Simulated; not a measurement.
Geometry (Å), basis def2-TZVPD:
```xyz
4

B      0.58796     0.28728     0.11862
Cl     1.39301    -0.91101    -0.88784
Cl    -0.61999    -0.34877     1.46410
Cl    -0.94595     1.17528    -0.61116
```

Output of a run of the program:

```
WARN dft: RAYON_NUM_THREADS=1 ignored (pool sized by the plan → 1); use --threads N
Functional definition: revPBE
integrals: 0.11 GiB planned
1005 factors; their error is unknown
mean field: 0.82 GiB planned
mean field evaluation 1: about -38235.5911 eV, gradient 1.8e1 eV
mean field evaluation 2: about -38223.3952 eV, gradient 4.2e1 eV
mean field evaluation 4: about -38237.4093 eV, gradient 3.7e0 eV
mean field evaluation 8: about -38237.5014 eV, gradient 1.4e-1 eV
mean field evaluation 16: about -38237.4889 eV, gradient 4.6e-4 eV
mean field evaluation 32: about -38235.9834 eV, gradient 2.9e-5 eV
mean field evaluation 64: about -38237.3653 eV, gradient 2.2e0 eV
mean field -38237.48893330 eV, -1405.2017999977 hartree, gradient 1.4e-5 eV, S^2 2.004357; 7 other end points of the search recorded, 0 dependent functions left out
the calculation of the forces begins
reference -38237.48901333 eV, -1405.2018029388 hartree; 29, 27 occupied and 146, 148 virtual orbitals, 1005 factors
Total energy: -38237.48901333 eV, -1405.2018029388 hartree
Atom 0 at     0.587961     0.287278     0.118625 Å, force    -0.064132     0.098983     0.082765 eV/Å
Atom 1 at     1.393008    -0.911008    -0.887836 Å, force     0.151300    -0.150728    -0.134458 eV/Å
Atom 2 at    -0.619990    -0.348770     1.464102 Å, force    -0.028577    -0.044293     0.121389 eV/Å
Atom 3 at    -0.945948     1.175284    -0.611155 Å, force    -0.058591     0.096038    -0.069697 eV/Å
Dipole moment:    -0.251061     0.052077     0.077679 e Å
```

Question: Write an input that produces this run.

Answer: Several could match; the one computed here: 
Input:
```yaml
crystal:
  periodic: [false, false, false]
  atoms:
    - {symbol: B, position_ang: [0.58796144, 0.28727838, 0.11862470]}
    - {symbol: Cl, position_ang: [1.39300782, -0.91100787, -0.88783579]}
    - {symbol: Cl, position_ang: [-0.61998965, -0.34876974, 1.46410158]}
    - {symbol: Cl, position_ang: [-0.94594800, 1.17528397, -0.61115541]}
basis:
  gaussian:
    orbitals: def2-TZVPD
hamiltonian:
  xc: {name: revPBE}
magnetization: {spin_polarized: true, initial_magnetization: 2}
output: {forces: true}
```
